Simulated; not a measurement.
Job for the program: U-r2SCAN/def2-TZVPP on CHO (SMILES [CH]=O), 2S+1 = 2.

Input:
```yaml
crystal:
  periodic: [false, false, false]
  atoms:
    - {symbol: C, position_ang: [-0.49708698, 0.31004180, 0.00000000]}
    - {symbol: O, position_ang: [0.55711348, -0.20165621, 0.00000000]}
    - {symbol: H, position_ang: [-1.47438599, -0.24700113, 0.00000000]}
basis:
  gaussian:
    orbitals: def2-TZVPP
hamiltonian:
  xc: {name: r2SCAN}
magnetization: {spin_polarized: true, initial_magnetization: 1}
accuracy: high
relax: {f_tol: 0.0005, max_steps: 60}
output: {forces: true}
```

Task: What total energy does the run end on?

Result: -113.8415 hartree.

Task: How many basis functions does it have, and what does it roughly cost on one machine?

Result: 76 functions; roughly 30 core-seconds.
